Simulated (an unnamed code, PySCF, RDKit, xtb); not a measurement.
**Which structure has the formula CHBN?**

Only the formula CHBN is given (odd number of electrons). Aim: find the structure of lowest free energy at 298.15 K, then its properties.

The funnel: GFN2-xTB relaxations, single points with a density functional, relaxations at B3LYP-D3(BJ)/def2-SVP, harmonic vibrations, and a last energy at a higher level. All values are calculated.

3 further runs of the same task are left out: 3 set aside as unsound or not needed.

## (1) Candidates

A program enumerates the bonding patterns with one Lewis structure each (two rings at most, one unusual centre or charged pair), with their diastereomers. O–O, O–halogen and N–halogen bonds and N–N–N chains are not drawn. That gives 10 candidates.

```csv
label,SMILES,spin
c110,[C+]#[B-][NH],doublet
c192,[B]1C=N1,doublet
c238,[BH]C#N,doublet
c296,[B]=C=N,doublet
c300,B1=[C]N1,doublet
c503,[B]=[N+]=[CH-],doublet
c647,[B]C=[N],doublet
c709,[BH][N+]#[C-],doublet
c752,[CH+]=[B-]=[N],doublet
c791,B1[C]=N1,doublet
```

Candidates are built by distance geometry, with a force field where one applies, in up to four conformers (letters a to d). 6 starts with atoms placed at random are added, to find patterns that the rules miss.

## (2) First filter: tight binding

All 16 starts are relaxed the same way. One of them, c709a (enumerated, embedded by distance geometry and UFF), in full:

start.xyz

```xyz
4
c709a
C     -3.868702    -1.571533     0.833122
B     -1.281167    -1.050876     0.965291
N     -2.756002    -1.346466     0.886611
H     -0.735074    -0.578684     0.050876
```

Launch:

```bash
$ xtb start.xyz --gfn 2 --opt --uhf 1
```

Output, shortened:

```text
* xtb version 6.7.1
[...]
          :  # basis functions                  13          :
[...]
          :  # electrons                        13          :
[...]
          :  Hamiltonian                  GFN2-xTB          :
[...]
          :  net charge                          0          :
          :  unpaired electrons                  1          :
[...]
   *** convergence criteria satisfied after 12 iterations ***
[...]
   *** GEOMETRY OPTIMIZATION CONVERGED AFTER 17 ITERATIONS ***
[...]
   *** convergence criteria satisfied after 3 iterations ***
[...]
         ::                     SUMMARY                     ::
         :::::::::::::::::::::::::::::::::::::::::::::::::::::
         :: total energy              -6.656357805111 Eh    ::
         :: gradient norm              0.001248401233 Eh/a0 ::
         :: HOMO-LUMO gap              0.000260453424 eV    ::
         ::.................................................::
         :: SCC energy                -6.773969339940 Eh    ::
         :: -> isotropic ES            0.007282330983 Eh    ::
         :: -> anisotropic ES          0.002111252297 Eh    ::
         :: -> anisotropic XC          0.011174180451 Eh    ::
         :: -> dispersion             -0.001315920825 Eh    ::
         :: repulsion energy           0.117611534829 Eh    ::
         :: add. restraining           0.000000000000 Eh    ::
         :: total charge              -0.000000000000 e     ::
         :::::::::::::::::::::::::::::::::::::::::::::::::::::
[...]
         7        0.5013           -0.3062285              -8.3329 (HOMO)
         8        0.4987           -0.3062189              -8.3326 (LUMO)
[...]
          | TOTAL ENERGY               -6.656357805111 Eh   |
          | GRADIENT NORM               0.001248401233 Eh/α |
          | HOMO-LUMO GAP               0.000260453424 eV   |
           -------------------------------------------------
[...]
```

## (3) Distinct minima at GFN2-xTB

16 of the 16 relaxations converged; 7 ended on a minimum already found. 9 distinct structures remain:

```csv
label,start,SMILES after,spin,energy (kcal/mol)
c128,random and drawn,[BH]C#N,doublet,0.0
c709a,drawn,[BH][N+]#[C-],doublet,2.4
c862,random and drawn,B1[C]=N1,doublet,16.0
c303,random and drawn,[B]1C=N1,doublet,26.0
c503a,drawn,[B]=[N+]=[CH-],doublet,35.9
c296a,drawn,[B]=C=N,doublet,49.4
c300a,drawn,B1=[C]N1,doublet,49.6
c110a,drawn,[C][B][NH] ‡,doublet,62.2
c752a,drawn,[CH+]=[B-]=[N],doublet,62.4
```

‡ marks the bonded skeleton alone, with all bonds drawn single: no Lewis structure was assigned that passes a check against the bond lengths.

GFN2-xTB has no spin polarisation, so it can't rank spin states and is rough for open shells.

## (4) Single points on the low minima

A choice of the minima (the low ones first, few conformers of a pattern, up to a cap) and the lowest that fell apart get a single point at r2SCAN-D4/def2-SVP on the tight-binding geometry, and one at HF/STO-3G for comparison. The first, c128:

input.yaml

```yaml
crystal:
  periodic: [false, false, false]
  atoms:
    - {symbol: C, position_ang: [-0.696450, 1.100957, -0.003618]}
    - {symbol: B, position_ang: [0.083152, 0.701962, -1.124228]}
    - {symbol: "N", position_ang: [-1.347232, 1.429750, 0.918584]}
    - {symbol: H, position_ang: [0.714980, 0.393441, -2.024257]}
basis:
  gaussian:
    orbitals: def2-SVP
magnetization:
  spin_polarized: true
  initial_magnetization: 1
hamiltonian:
  xc: {name: r2SCAN}
  dispersion: d4
scf:
  lower_state_search: off
```

Launch:

```bash
$ dft run input.yaml --threads 1 --pin off --max-ram 2610MiB --events-out events.jsonl --progress --plain --runs-dir runs
```

Output, shortened:

```text
Warning: RAYON_NUM_THREADS=1 ignored (pool sized by the plan → 1); use --threads N
Functional definition: r2SCAN
  name "r2SCAN"
[...]
542 factors; their error is unknown
[...]
mean field -3211.75213671 eV, -118.0297140204 hartree, gradient 9.6e-6 eV, S^2 0.766403; 0 other end points of the search recorded, 0 dependent functions left out
reference -3211.75214463 eV, -118.0297143114 hartree; 10, 9 occupied and 37, 38 virtual orbitals, 542 factors
Total energy: -3211.76310177 eV, -118.0301169787 hartree
Checks for a lower state left out: stability, starts, cluster_reference, orbital_swaps, neighbouring_geometries, increment
```

Run time: 14 s. Hardware: 1 thread of Intel Xeon at 2.50GHz (Skylake/Cascade Lake), shared host.

Relative energies in kcal/mol, each column from its lowest structure that stays in one piece:

```csv
label,SMILES,spin,GFN2-xTB,HF/STO-3G,r2SCAN-D4/def2-SVP
c862,B1[C]=N1,doublet,16.0,10.2,0.0
c128,[BH]C#N,doublet,0.0,0.0,0.2
c709a,[BH][N+]#[C-],doublet,2.4,7.7,4.8
c303,[B]1C=N1,doublet,26.0,18.3,10.8
c503a,[B]=[N+]=[CH-],doublet,35.9,58.8,38.2
```

## (5) Refinement at B3LYP-D3(BJ)/def2-SVP

4 candidates are relaxed at B3LYP-D3(BJ)/def2-SVP (chosen among the lowest in one piece). The first, c862:

job.py

```python
from pyscf import gto, dft
from pyscf.geomopt.geometric_solver import kernel as optimise

system = gto.Mole()
system.atom = [
    ('C', (0.472972, -0.429022, -1.139897)),
    ('B', (0.318486, 0.057671, 0.303924)),
    ('N', (-0.016196, -1.193732, -0.227241)),
    ('H', (0.381388, 0.786354, 1.186514)),
]
system.max_memory = 1860
system.charge = 0
system.verbose = 3
system.basis = 'def2-svp'
system.spin = 1
system.build()

calc0 = dft.UKS(system, xc='b3lyp')
calc0 = calc0.density_fit(auxbasis='def2-universal-jkfit')
calc0.disp = 'd3bj'
calc0.conv_tol = 1e-10
calc0.grids.level = 4
calc0.max_cycle = 100
converged, mol_eq = optimise(calc0, maxsteps=100, convergence_set='GAU_TIGHT')
print('converged:', converged)
print(mol_eq.tostring())

calc0.reset(mol_eq)
system = mol_eq
calc0.kernel()
if not calc0.converged:
    calc0 = calc0.newton().run(calc0.mo_coeff, calc0.mo_occ)
e_final = calc0.e_tot
print('Final energy', e_final)
```

Launch:

```bash
$ OMP_NUM_THREADS=1 python job.py
```

Output:

```text
#|     Arguments passed to driver run_optimizer():      |#
convergence_set           GAU_TIGHT
maxiter                   100
----------------------------------------------------------
Custom engine selected.
Bonds will be generated from interatomic distances less than 1.20 times sum of covalent radii
12 internal coordinates being used (instead of 12 Cartesians)
Internal coordinate system (atoms numbered from 1):
Distance 1-2
Distance 1-3
Distance 2-3
Distance 2-4
Angle 2-1-3
Angle 1-2-4
Angle 3-2-4
Angle 1-3-2
Out-of-Plane 2-1-3-4
Dihedral 3-1-2-4
Dihedral 4-2-3-1
Translation-X 1-4
Translation-Y 1-4
Translation-Z 1-4
Rotation-A 1-4
Rotation-B 1-4
Rotation-C 1-4
> ===== Optimization Info: ====
> Job type: Energy minimization
> Maximum number of optimization cycles: 100
> Initial / maximum trust radius (Angstrom): 0.100 / 0.300
> Convergence Criteria:
> Will converge when all 5 criteria are reached:
>  |Delta-E| < 1.00e-06
>  RMS-Grad  < 1.00e-05
>  Max-Grad  < 1.50e-05
>  RMS-Disp  < 4.00e-05
>  Max-Disp  < 6.00e-05
> === End Optimization Info ===

Geometry optimization cycle 1
Cartesian coordinates (Angstrom)
 Atom        New coordinates             dX        dY        dZ
   C   0.472972  -0.429022  -1.139897    0.000000  0.000000  0.000000
   B   0.318486   0.057671   0.303924    0.000000 -0.000000  0.000000
   N  -0.016196  -1.193732  -0.227241    0.000000  0.000000  0.000000
   H   0.381388   0.786354   1.186514    0.000000  0.000000  0.000000

WARN: Mole.unit (angstrom) is changed to Bohr

WARN: HOMO -0.206857081339214 >= LUMO -0.206857081339215

converged SCF energy = -118.108233831725  <S^2> = 0.75452674  2S+1 = 2.0045216
--------------- DFUKS_Scanner gradients ---------------
         x                y                z
0 C     0.0086327167     0.0138797987    -0.0155003047
1 B    -0.0030332037    -0.0003403031     0.0126605413
2 N    -0.0047910501     0.0002256087     0.0211713138
3 H    -0.0008087495    -0.0137631742    -0.0183305302
----------------------------------------------
cycle 1: E = -118.108233832  dE = -118.108  norm(grad) = 0.0409189
Step    0 : Gradient = 2.046e-02/2.294e-02 (rms/max) Energy = -118.1082338317
Hessian Eigenvalues: 2.34344e-02 5.00000e-02 5.00000e-02 ... 2.90442e-01 4.15277e-01 6.42559e-01

Geometry optimization cycle 2
Cartesian coordinates (Angstrom)
 Atom        New coordinates             dX        dY        dZ
   C   0.468461  -0.443858  -1.143776   -0.004511 -0.014836 -0.003879
   B   0.320352   0.058843   0.297647    0.001866  0.001172 -0.006277
   N  -0.015367  -1.203706  -0.246561    0.000829 -0.009974 -0.019320
   H   0.383216   0.809910   1.215947    0.001828  0.023556  0.029433
converged SCF energy = -118.109832211746  <S^2> = 0.75464695  2S+1 = 2.0046416
--------------- DFUKS_Scanner gradients ---------------
         x                y                z
0 C     0.0022925316     0.0028119002    -0.0055054215
1 B    -0.0027455924    -0.0070897313     0.0006993129
2 N    -0.0001521466     0.0029964051     0.0054053770
3 H     0.0006043406     0.0012831993    -0.0005979030
----------------------------------------------
cycle 2: E = -118.109832212  dE = -0.00159838  norm(grad) = 0.0119312
Step    1 : Displace = 2.344e-02/3.776e-02 (rms/max) Trust = 1.000e-01 (=) Grad = 5.966e-03/7.635e-03 (rms/max) E (change) = -118.1098322117 (-1.598e-03) Quality = 1.091
Hessian Eigenvalues: 2.34344e-02 5.00000e-02 5.00000e-02 ... 3.13352e-01 3.85633e-01 6.09956e-01

Geometry optimization cycle 3
Cartesian coordinates (Angstrom)
 Atom        New coordinates             dX        dY        dZ
   C   0.466861  -0.447011  -1.141716   -0.001600 -0.003153  0.002060
   B   0.322972   0.064299   0.294919    0.002619  0.005456 -0.002728
   N  -0.015428  -1.205953  -0.249700   -0.000060 -0.002248 -0.003139
   H   0.382299   0.809767   1.219686   -0.000917 -0.000144  0.003740
converged SCF energy = -118.109964951153  <S^2> = 0.75466745  2S+1 = 2.004662
--------------- DFUKS_Scanner gradients ---------------
         x                y                z
0 C     0.0003036721    -0.0002987847    -0.0017958937
1 B    -0.0018087915    -0.0040983392     0.0013687518
2 N     0.0009140070     0.0027572092     0.0003931484
3 H     0.0005902440     0.0016417706     0.0000353942
----------------------------------------------
cycle 3: E = -118.109964951  dE = -0.000132739  norm(grad) = 0.00608157
Step    2 : Displace = 4.758e-03/6.656e-03 (rms/max) Trust = 1.414e-01 (+) Grad = 3.041e-03/4.684e-03 (rms/max) E (change) = -118.1099649512 (-1.327e-04) Quality = 1.429
Hessian Eigenvalues: 2.34344e-02 4.99996e-02 5.00000e-02 ... 3.21021e-01 3.71637e-01 7.06861e-01

Geometry optimization cycle 4
Cartesian coordinates (Angstrom)
 Atom        New coordinates             dX        dY        dZ
   C   0.465511  -0.449349  -1.139341   -0.001350 -0.002338  0.002375
   B   0.327178   0.072251   0.289273    0.004206  0.007952 -0.005645
   N  -0.016031  -1.207686  -0.249519   -0.000603 -0.001732  0.000180
   H   0.380125   0.805713   1.222648   -0.002174 -0.004053  0.002962
converged SCF energy = -118.110045047397  <S^2> = 0.75466192  2S+1 = 2.0046565
--------------- DFUKS_Scanner gradients ---------------
         x                y                z
0 C    -0.0005593286    -0.0012085323     0.0005132052
1 B    -0.0006187126    -0.0007311838     0.0015309503
2 N     0.0007869637     0.0009250435    -0.0019583988
3 H     0.0003906131     0.0010167824    -0.0000844712
----------------------------------------------
cycle 4: E = -118.110045047  dE = -8.00962e-05  norm(grad) = 0.00343539
Step    3 : Displace = 6.305e-03/1.065e-02 (rms/max) Trust = 2.000e-01 (+) Grad = 1.718e-03/2.304e-03 (rms/max) E (change) = -118.1100450474 (-8.010e-05) Quality = 1.307
Hessian Eigenvalues: 2.34344e-02 4.99188e-02 5.00000e-02 ... 3.16306e-01 4.07265e-01 7.31821e-01

Geometry optimization cycle 5
Cartesian coordinates (Angstrom)
 Atom        New coordinates             dX        dY        dZ
   C   0.464965  -0.450568  -1.138710   -0.000546 -0.001219  0.000631
   B   0.330195   0.077452   0.284440    0.003017  0.005201 -0.004833
   N  -0.016453  -1.207453  -0.247053   -0.000422  0.000233  0.002467
   H   0.378130   0.801313   1.224263   -0.001995 -0.004400  0.001615
converged SCF energy = -118.110071106022  <S^2> = 0.75464797  2S+1 = 2.0046426
--------------- DFUKS_Scanner gradients ---------------
         x                y                z
0 C    -0.0003356151    -0.0004504895     0.0007443358
1 B    -0.0000188133     0.0004817247     0.0008438469
2 N     0.0001699444    -0.0003887374    -0.0013580793
3 H     0.0001845160     0.0003597596    -0.0002290130
----------------------------------------------
cycle 5: E = -118.110071106  dE = -2.60586e-05  norm(grad) = 0.00201355
Step    4 : Displace = 4.846e-03/7.741e-03 (rms/max) Trust = 2.828e-01 (+) Grad = 1.007e-03/1.423e-03 (rms/max) E (change) = -118.1100711060 (-2.606e-05) Quality = 1.298
Hessian Eigenvalues: 2.34344e-02 3.86931e-02 5.00000e-02 ... 3.17988e-01 3.87597e-01 6.73099e-01

Geometry optimization cycle 6
Cartesian coordinates (Angstrom)
 Atom        New coordinates             dX        dY        dZ
   C   0.464790  -0.451504  -1.139306   -0.000175 -0.000937 -0.000596
   B   0.331665   0.079774   0.281758    0.001470  0.002322 -0.002682
   N  -0.016485  -1.206270  -0.244869   -0.000032  0.001183  0.002184
   H   0.376880   0.798567   1.225263   -0.001250 -0.002746  0.001000
converged SCF energy = -118.110078248349  <S^2> = 0.75464444  2S+1 = 2.0046391
--------------- DFUKS_Scanner gradients ---------------
         x                y                z
0 C    -0.0000318739     0.0001401173     0.0003612811
1 B     0.0001046285     0.0003962384     0.0001711032
2 N    -0.0001275397    -0.0005729103    -0.0003560997
3 H     0.0000551044     0.0000388354    -0.0001753236
----------------------------------------------
cycle 6: E = -118.110078248  dE = -7.14233e-06  norm(grad) = 0.000924653
Step    5 : Displace = 2.840e-03/3.862e-03 (rms/max) Trust = 3.000e-01 (+) Grad = 4.623e-04/6.865e-04 (rms/max) E (change) = -118.1100782483 (-7.142e-06) Quality = 1.258
Hessian Eigenvalues: 2.34344e-02 3.73803e-02 5.00000e-02 ... 3.22124e-01 3.40321e-01 6.98168e-01

Geometry optimization cycle 7
Cartesian coordinates (Angstrom)
 Atom        New coordinates             dX        dY        dZ
   C   0.464736  -0.452173  -1.140059   -0.000054 -0.000668 -0.000753
   B   0.332049   0.080322   0.280968    0.000384  0.000548 -0.000790
   N  -0.016346  -1.205358  -0.243939    0.000139  0.000911  0.000930
   H   0.376395   0.797621   1.225807   -0.000485 -0.000946  0.000544
converged SCF energy = -118.110079728998  <S^2> = 0.75464879  2S+1 = 2.0046434
--------------- DFUKS_Scanner gradients ---------------
         x                y                z
0 C     0.0000496736     0.0001913567     0.0000880047
1 B     0.0000448453     0.0000766759    -0.0000751223
2 N    -0.0001022715    -0.0002461166     0.0000524694
3 H     0.0000081430    -0.0000196494    -0.0000644202
----------------------------------------------
cycle 7: E = -118.110079729  dE = -1.48065e-06  norm(grad) = 0.000372494
Step    6 : Displace = 1.143e-03/1.356e-03 (rms/max) Trust = 3.000e-01 (=) Grad = 1.862e-04/2.716e-04 (rms/max) E (change) = -118.1100797290 (-1.481e-06) Quality = 1.232
Hessian Eigenvalues: 2.34344e-02 3.88029e-02 4.99993e-02 ... 3.16533e-01 3.60308e-01 7.10585e-01

Geometry optimization cycle 8
Cartesian coordinates (Angstrom)
 Atom        New coordinates             dX        dY        dZ
   C   0.464710  -0.452513  -1.140433   -0.000026 -0.000341 -0.000374
   B   0.332071   0.080349   0.280917    0.000022  0.000027 -0.000051
   N  -0.016252  -1.205045  -0.243790    0.000094  0.000313  0.000149
   H   0.376282   0.797484   1.226027   -0.000113 -0.000137  0.000220
converged SCF energy = -118.110079932939  <S^2> = 0.75465284  2S+1 = 2.0046474
--------------- DFUKS_Scanner gradients ---------------
         x                y                z
0 C     0.0000236741     0.0000705958     0.0000092907
1 B     0.0000025213    -0.0000309388    -0.0000610912
2 N    -0.0000260615    -0.0000324879     0.0000598991
3 H     0.0000002499    -0.0000049122    -0.0000071602
----------------------------------------------
cycle 8: E = -118.110079933  dE = -2.0394e-07  norm(grad) = 0.000125396
Step    7 : Displace = 3.405e-04/4.745e-04 (rms/max) Trust = 3.000e-01 (=) Grad = 6.270e-05/7.504e-05 (rms/max) E (change) = -118.1100799329 (-2.039e-07) Quality = 1.173
Hessian Eigenvalues: 2.34343e-02 3.90754e-02 4.99390e-02 ... 3.15372e-01 3.62436e-01 6.67932e-01

Geometry optimization cycle 9
Cartesian coordinates (Angstrom)
 Atom        New coordinates             dX        dY        dZ
   C   0.464698  -0.452630  -1.140521   -0.000012 -0.000117 -0.000089
   B   0.332059   0.080334   0.280946   -0.000012 -0.000016  0.000029
   N  -0.016228  -1.205034  -0.243823    0.000024  0.000011 -0.000033
   H   0.376261   0.797485   1.226069   -0.000021  0.000001  0.000043
converged SCF energy = -118.110079947812  <S^2> = 0.75465426  2S+1 = 2.0046489
--------------- DFUKS_Scanner gradients ---------------
         x                y                z
0 C     0.0000033278     0.0000105775     0.0000024153
1 B    -0.0000029091    -0.0000181762    -0.0000168436
2 N    -0.0000004795     0.0000083720     0.0000134257
3 H     0.0000004364     0.0000014813     0.0000019462
----------------------------------------------
cycle 9: E = -118.110079948  dE = -1.48736e-08  norm(grad) = 3.17502e-05
Step    8 : Displace = 7.437e-05/1.135e-04 (rms/max) Trust = 3.000e-01 (=) Grad = 1.588e-05/2.495e-05 (rms/max) E (change) = -118.1100799478 (-1.487e-08) Quality = 1.133
Hessian Eigenvalues: 2.34338e-02 3.91906e-02 4.90774e-02 ... 3.01493e-01 3.19861e-01 6.58682e-01

Geometry optimization cycle 10
Cartesian coordinates (Angstrom)
 Atom        New coordinates             dX        dY        dZ
   C   0.464695  -0.452678  -1.140539   -0.000003 -0.000048 -0.000017
   B   0.332055   0.080320   0.280940   -0.000004 -0.000014 -0.000006
   N  -0.016225  -1.205071  -0.243841    0.000003 -0.000037 -0.000019
   H   0.376246   0.797468   1.226063   -0.000015 -0.000016 -0.000006
converged SCF energy = -118.110079948454  <S^2> = 0.75465452  2S+1 = 2.0046491
--------------- DFUKS_Scanner gradients ---------------
         x                y                z
0 C    -0.0000004411     0.0000002510     0.0000023396
1 B    -0.0000003043    -0.0000024782    -0.0000030660
2 N     0.0000007112     0.0000034901     0.0000005230
3 H     0.0000004081     0.0000009915     0.0000011480
----------------------------------------------
cycle 10: E = -118.110079948  dE = -6.41776e-10  norm(grad) = 6.06574e-06
Step    9 : Displace = 1.411e-05/1.573e-05 (rms/max) Trust = 3.000e-01 (=) Grad = 3.033e-06/3.954e-06 (rms/max) E (change) = -118.1100799485 (-6.418e-10) Quality = 0.847
Hessian Eigenvalues: 2.34338e-02 3.91906e-02 4.90774e-02 ... 3.01493e-01 3.19861e-01 6.58682e-01
Converged! =D

converged: True
C           0.46469465       -0.45267804       -1.14053870
B           0.33205538        0.08031972        0.28094018
N          -0.01622461       -1.20507082       -0.24384134
H           0.37624601        0.79746831        1.22606299

WARN: HOMO -0.202596336910855 >= LUMO -0.202596336910855

converged SCF energy = -118.110079948493  <S^2> = 0.7546545  2S+1 = 2.0046491
Final energy -118.11007994849298
```

Energy change by step (eV): 0.0000, -0.0435, -0.0471, -0.0493, -0.0500, -0.0502, -0.0502, -0.0502, -0.0502, -0.0502.

After the run. Bond lengths: C1–B2 1.524 Å, C1–N3 1.265 Å, B2–N3 1.431 Å, B2–H4 1.187 Å. Angles: C1–B2–N3 50.6°, B2–C1–N3 60.9°, C1–N3–B2 68.5°, C1–B2–H4 161.9°, N3–B2–H4 147.5°.

## (6) The relaxed candidates

```csv
label,spin,r2SCAN-D4/def2-SVP (kcal/mol),"B3LYP-D3(BJ)/def2-SVP, relaxed (kcal/mol)"
c709a,doublet,4.8,0.0
c128,doublet,0.2,0.1
c862,doublet,0.0,3.8
c303,doublet,10.8,16.9
```

c709a: Bond lengths: C1–N3 1.196 Å, B2–N3 1.384 Å, B2–H4 1.197 Å. Angles: C1–N3–B2 175.2°, N3–B2–H4 130.0°.

c128: Bond lengths: C1–B2 1.484 Å, C1–N3 1.172 Å, B2–H4 1.192 Å. Angles: B2–C1–N3 175.3°, C1–B2–H4 136.9°.

c862: Bond lengths: C1–B2 1.524 Å, C1–N3 1.265 Å, B2–N3 1.431 Å, B2–H4 1.187 Å. Angles: C1–B2–N3 50.6°, B2–C1–N3 60.9°, C1–N3–B2 68.5°, C1–B2–H4 161.9°, N3–B2–H4 147.5°.

c303: Bond lengths: C1–B2 1.456 Å, C1–N3 1.312 Å, B2–N3 1.424 Å, C1–H4 1.097 Å. Angles: C1–B2–N3 54.2°, B2–C1–N3 61.7°, C1–N3–B2 64.2°, B2–C1–H4 167.7°, N3–C1–H4 130.7°.

[end of part 1 of 2]
